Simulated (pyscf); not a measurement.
F–C•(F)–O–SiH₃ (SMILES F[C](F)O[SiH3]) → O=C(F)–F (SMILES O=C(F)F) + SiH₃• (SMILES [SiH3]), gas phase, doublet surface. Structures and frequencies: ωB97X-D3(BJ)/def2-SVP in PySCF. ΔG in kcal/mol from ωB97M-D3(BJ)/def2-TZVP energies (ideal gas, 1 atm, RRHO with modes under 100 cm⁻¹ raised to 100, one conformer, R ln 2 for chiral ones without a mode under 150 cm⁻¹).

```csv
T (K),ΔG
298,+10.1
600,?
900,-9.7
1200,-18.9
```

**Question.** Fit a line to the three values, predict ΔG at 600 K, and estimate where the reaction turns favourable at 1 atm of each gas.

**Answer.** Least squares gives ΔG = +19.6 − 32.3 × T/1000 K, so ΔS is about +135 J/(mol K) and ΔH about +19.6 kcal/mol over this range (ΔH at 298 K: +20.3). At 600 K the line gives +0.2; the computed value is -0.0. ΔG = 0 falls near 610 K; 1 kcal/mol in the energy moves that by 31 K. This is thermodynamics alone and says nothing of the barrier.
